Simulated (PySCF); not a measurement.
Level of theory: PySCF with ωB97X-D3(BJ)/def2-TZVP // B3LYP-D3(BJ)/def2-TZVP. All species are isolated molecules in the gas phase. Excitations are Tamm–Dancoff values on a coarser integration grid. The basis has no diffuse functions, so Rydberg states are missing or too high.

Reference species (SMILES): `FC(F)F` (neutral, multiplicity 1).

```yaml
T1 excitation (TDA): 11.27 eV
dipole_moment: 1.61 D
brightest of the four lowest singlets (TDA): 12.28 eV
HOMO–LUMO gap: 17.87 eV
```

After one change: the T1 excitation (TDA) falls by 3.23 eV; the dipole moment rises by 0.73 D; the brightest of the four lowest singlets (TDA) falls by 2.80 eV; the HOMO–LUMO gap decreases by 3.66 eV.

**Question.** Which change was made? The new species is one of these.
A. `FC(F)(F)Br`
B. `FC(F)(F)[SeH]`
C. `CC(F)(F)F`
D. `F[C](F)(F)[GeH3]`

**Answer.** D, `F[C](F)(F)[GeH3]`
